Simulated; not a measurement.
in.yaml

```yaml
crystal:
  periodic: [false, false, false]
  atoms:
    - {symbol: Be, position_ang: [0.000000, 0.000000, 0.106533]}
    - {symbol: Na, position_ang: [0.000000, 0.000000, 2.783933]}
    - {symbol: H, position_ang: [0.000000, 0.000000, -2.890467]}
basis:
  gaussian: {orbitals: 6-31G}
correlation: {active_space: {window: {electrons: 2, orbitals: 2}, states: [{multiplicity: 2, weights: [-1, 1]}]}}
```

```sh
$ dft run in.yaml --threads 1 --pin off --events-out ev --progress --plain --max-ram 2393MiB
```

Problem. One thing in this input was set wrong on purpose, beside settings that are merely unusual. What is the gravest fault, and what does the program do?

Solution. Impossible set of states or weights. How the run ends: refused.
```
Error: set 0 asks for 2 states and needs as many positive weights; it has [-1.0, 1.0]
```

Timing: the calculation behind this (3 atoms in its input) lasted 0.03 s of wall time on one thread of Intel Xeon at 2.6 GHz. The host was shared, so the time is rough. The program was a development build.
